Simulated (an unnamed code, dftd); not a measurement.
Species: C2H6N, charge 0, doublet. C2H6N (SMILES CC[NH], doublet).
B3LYP-D3(BJ)/def2-TZVP minimum from the unnamed code:
```xyz
9

C      1.1323    -0.4026     0.0357
C     -0.0608     0.5582     0.0396
N     -1.3458    -0.0877     0.0127
H      2.0718     0.1510     0.0859
H      1.0877    -1.0737     0.8947
H      1.1429    -1.0096    -0.8726
H      0.0072     1.2100    -0.8483
H     -0.0183     1.2183     0.9100
H     -1.2993    -0.8157    -0.7109
```
Charge 0, spin multiplicity 2.

Property: enthalpy of formation at 298 K (by atomisation, with harmonic B3LYP-D3(BJ) thermal terms and the atoms' measured values of the G2/97 table; no spin-orbit terms), in kJ/mol. Radicals and triplets start from unrestricted determinants; spin-orbit coupling is neglected. Correlated methods leave the cores frozen. No relativity. Double hybrids freeze cores in their MP2 part. Where a partner has so few electrons that a lower coupled-cluster level is exact, that level stands in.

```tsv
level	program	enthalpy of formation at 298 K (kJ/mol)
r2SCAN-D3(BJ)/def2-TZVPD	unnamed code + dftd3	142.6
B3LYP-D3(BJ)/def2-TZVPD	unnamed code + dftd3	125.2
r2SCANh/def2-TZVPD	unnamed code	161.4
wB97M-V/def2-TZVPD	unnamed code	143.4
B2PLYP/def2-TZVPD	unnamed code	186.5
MP2/aug-cc-pVDZ	unnamed code	358.8
CCSD(T)/cc-pVTZ	unnamed code	237.7
CCSDT(Q)/cc-pVDZ	unnamed code	401.2
```
